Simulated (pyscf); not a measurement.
Structures and frequencies: ωB97X-D3(BJ)/def2-SVP in PySCF.

### Question
Estimate by transition-state theory the rate constant of `[CH3][Zn][OH]` + `[H][H]` -> `[CH3][ZnH]` + `[OH2]` (singlet surface; O–Zn, H–H broken, H–Zn, H–O formed) at 298 K, with ωB97M-D3(BJ)/def2-TZVP energies (ideal gas, 1 atm, RRHO with modes under 100 cm⁻¹ raised to 100, one conformer, R ln 2 for chiral ones without a mode under 150 cm⁻¹; no tunnelling).

### Answer
The electronic barrier is 24.0 kcal/mol and the thermal terms add +8.7, so ΔG‡ = 32.7 kcal/mol. With k_BT/h = 6.21e+12 s⁻¹ and RT = 0.592 kcal/mol, and a volume of 4.06e-20 cm³ per molecule at 1 atm, k = 2.9e-31 cm³ molecule⁻¹ s⁻¹. Wigner's tunnelling factor for 1218i cm⁻¹ would be 2.44, likely too low at so high a frequency. A shift of 1 kcal/mol in the barrier changes k by a factor 5.4. On the product side the descent ends in a complex (not fully relaxed), 7.8 kcal/mol under the separated species and 24.3 kcal/mol under the saddle at ωB97X-D3(BJ)/def2-TZVP. At the saddle there is also a short H–Zn contact that neither side keeps. One saddle was located; it need not be the lowest between these sides. Elements up to Kr have no core potential and no relativistic terms here.
